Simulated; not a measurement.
# One shape, several levels: triplet SiH4

Aim: a comparison of 6 runs (U-revPBE/3-21G, U-wB97X/6-31G, UBHLYP/3-21G, UBHLYP/6-31G, UBLYP/6-31G, UCAM-B3LYP/6-31G) of triplet SiH4. 

The calculation is run with an electronic-structure code.

53 further runs of the same task are left out: 2 that didn't finish, 51 set aside as unsound or not needed.

## 1. The system as given

SiH4: 5 atoms, total charge 0, spin state triplet. SMILES of the parent species: `[SiH4]`. Geometry: relaxed at PBE0-D4/def2-TZVP. That shape belongs to the parent species and isn't relaxed for this state.

Bond lengths: Si1–H2 1.485 Å, Si1–H3 1.485 Å, Si1–H4 1.485 Å, Si1–H5 1.485 Å. Angles: H2–Si1–H3 109.5°, H2–Si1–H4 109.5°, H2–Si1–H5 109.5°, H3–Si1–H4 109.5°, H3–Si1–H5 109.5°, H4–Si1–H5 109.5°.

## 2. The energy at U-revPBE/3-21G (run 1)

Input file input.yaml:

```yaml
crystal:
  periodic: [false, false, false]
  atoms:
    - {symbol: Si, position_ang: [-0.000000, 0.000000, -0.000100]}
    - {symbol: H, position_ang: [0.967600, -0.688400, 0.890900]}
    - {symbol: H, position_ang: [-1.331000, 0.044900, 0.656000]}
    - {symbol: H, position_ang: [-0.105100, -0.740300, -1.282600]}
    - {symbol: H, position_ang: [0.468500, 1.383800, -0.264200]}
basis:
  gaussian:
    orbitals: 3-21G.json
accuracy: high
hamiltonian:
  xc: {name: revPBE}
magnetization:
  spin_polarized: true
  initial_magnetization: 2
```

The basis set 3-21G is read from a file made from the Basis Set Exchange's data (not shown).

Launch:

```bash
$ dft run input.yaml --threads 1 --pin off --max-ram 2610MiB --events-out events.jsonl --progress --plain --runs-dir runs
```

The program printed:

```text
Warning: RAYON_NUM_THREADS=1 ignored (pool sized by the plan → 1); use --threads N
Functional definition: revPBE
  name "revPBE"
  parameter kappa = 1.245
  parameter beta = 0.06672455060314922
  exchange = pbe_x(kappa = kappa, mu = beta*pi^2/3)
  correlation = pbe_c(beta = beta)
426 factors; integrals over basis functions are off by at most 2.7e-9 eV
mean field evaluation 1: about -7888.2341 eV, gradient 7.3e0 eV
mean field evaluation 2: about -7885.4433 eV, gradient 1.6e1 eV
mean field evaluation 4: about -7888.6038 eV, gradient 6.3e0 eV
mean field evaluation 8: about -7888.7135 eV, gradient 5.2e0 eV
mean field evaluation 16: about -7889.3857 eV, gradient 5.8e-4 eV
mean field evaluation 32: about -7889.0435 eV, gradient 2.2e0 eV
mean field evaluation 64: about -7889.3857 eV, gradient 2.6e-8 eV
mean field -7889.38571666 eV, -289.9295774697 hartree, gradient 3.7e-8 eV, S^2 2.000726; 8 other end points of the search recorded, 0 dependent functions left out
reference -7889.38572059 eV, -289.9295776138 hartree; 10, 8 occupied and 11, 13 virtual orbitals, 426 factors
Total energy: -7889.38572059 eV, -289.9295776138 hartree
```

Wall time 5.4 s (1 thread of Arm Neoverse V1, shared host); peak memory 0.11 GiB.

## 3. The energy at U-wB97X/6-31G (run 2)

Input file run.yaml:

```yaml
crystal:
  periodic: [false, false, false]
  atoms:
    - {symbol: Si, position_ang: [-0.000000, 0.000000, -0.000100]}
    - {symbol: H, position_ang: [0.967600, -0.688400, 0.890900]}
    - {symbol: H, position_ang: [-1.331000, 0.044900, 0.656000]}
    - {symbol: H, position_ang: [-0.105100, -0.740300, -1.282600]}
    - {symbol: H, position_ang: [0.468500, 1.383800, -0.264200]}
basis:
  gaussian:
    orbitals: 6-31G
magnetization:
  spin_polarized: true
  initial_magnetization: 2
hamiltonian:
  xc: {name: wB97X}
accuracy: high
```

Launch:

```bash
$ dft run run.yaml --threads 1 --pin off --max-ram 2610MiB --events-out events.jsonl --progress --plain --runs-dir runs
```

The program printed (excerpt; [...] marks lines left out):

```text
Warning: RAYON_NUM_THREADS=1 ignored (pool sized by the plan → 1); use --threads N
Functional definition: wB97X
  name "wB97X"
[...]
      + exact_x_lr(omega)
[...]
      + integral(e_c_pw_opposite_spin*poly(b97_u_opposite, 1, cos1, cos2, cos3, cos4))
483 factors; integrals over basis functions are off by at most 2.8e-9 eV
197 factors; integrals over basis functions are off by at most 1.3e-9 eV
[...]
mean field -7931.15747660 eV, -291.4646613336 hartree, gradient 1.3e-8 eV, S^2 2.001641; 4 other end points of the search recorded, 0 dependent functions left out
reference -7931.15747597 eV, -291.4646613101 hartree; 10, 8 occupied and 11, 13 virtual orbitals, 483 factors
Total energy: -7931.15747597 eV, -291.4646613101 hartree
```

It took 9.6 s on 1 thread of Arm Neoverse V1, shared host; peak memory 0.33 GiB.

Runs 3 to 5 aren't shown in full; the table further down has their settings and results.

## 4. The energy at UCAM-B3LYP/6-31G (run 6)

Input file job.yaml:

```yaml
crystal:
  periodic: [false, false, false]
  atoms:
    - {symbol: Si, position_ang: [-0.000000, 0.000000, -0.000100]}
    - {symbol: H, position_ang: [0.967600, -0.688400, 0.890900]}
    - {symbol: H, position_ang: [-1.331000, 0.044900, 0.656000]}
    - {symbol: H, position_ang: [-0.105100, -0.740300, -1.282600]}
    - {symbol: H, position_ang: [0.468500, 1.383800, -0.264200]}
basis:
  gaussian:
    orbitals: 6-31G
magnetization:
  spin_polarized: true
  initial_magnetization: 2
hamiltonian:
  xc: {name: CAM-B3LYP}
accuracy: high
```

Launch:

```bash
$ dft run job.yaml --threads 1 --pin off --max-ram 2610MiB --events-out events.jsonl --progress --plain --runs-dir runs
```

The program printed (excerpt; [...] marks lines left out):

```text
Warning: RAYON_NUM_THREADS=1 ignored (pool sized by the plan → 1); use --threads N
Functional definition: CAM-B3LYP
  name "CAM-B3LYP"
[...]
483 factors; integrals over basis functions are off by at most 2.8e-9 eV
201 factors; integrals over basis functions are off by at most 2.4e-9 eV
[...]
mean field -7931.61223410 eV, -291.4813733632 hartree, gradient 2.7e-8 eV, S^2 2.000538; 6 other end points of the search recorded, 0 dependent functions left out
reference -7931.61225049 eV, -291.4813739657 hartree; 10, 8 occupied and 11, 13 virtual orbitals, 483 factors
Total energy: -7931.61225049 eV, -291.4813739657 hartree
```

Wall time 2.8 s (1 thread of Arm Neoverse V1, shared host); peak memory 0.12 GiB.

## 5. All runs side by side

```
run             level  energy (Eh)   ⟨S²⟩  wall time
  1    U-revPBE/3-21G  -289.929578  2.001      5.4 s
  2     U-wB97X/6-31G  -291.464661  2.002      9.6 s
  3      UBHLYP/3-21G  -289.970676  2.000      1.6 s
  4      UBHLYP/6-31G  -291.472127  2.001      1.8 s
  5       UBLYP/6-31G  -291.481938  2.001      6.6 s
  6  UCAM-B3LYP/6-31G  -291.481374  2.001      2.8 s
```

## 6. Outcome

```
           quantity          value
run 6: total energy  -291.48137 Eh
        run 6: ⟨S²⟩          2.001
```

In words: Totals of different functionals can't be ranked against each other. All runs together took 28 s, the longest 9.6 s.
